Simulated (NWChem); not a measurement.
trifluoromethane (CHF3); SMILES FC(F)F

Results from NWChem. Pople sets run with spherical d functions. Each level has its own optimisation. Entropies are gas-phase, rigid-rotor, harmonic values for NWChem's default masses at 298.15 K and 1 bar, so the errors hold that model's part too (torsions, anharmonicity).

Measured entropy at 1 bar: 62.1 cal/(mol K) (CRC Handbook, as tabulated in the package chemicals).

| level | entropy at 1 bar (cal/(mol K)) | computed − measured |
|---|---|---|
| Hartree-Fock/STO-3G | 62.2 | +0.1 |
| Hartree-Fock/3-21G | 61.9 | -0.2 |
| Hartree-Fock/6-31G* | 61.6 | -0.5 |
| B3LYP/6-31G* | 62.1 | 0.0 |
| LDA (Slater exchange, VWN5)/def2-SVP | 62.0 | -0.1 |
| PBE/def2-SVP | 62.2 | +0.1 |
| BLYP/def2-SVP | 62.3 | +0.2 |
| PBE0/def2-SVP | 61.9 | -0.2 |
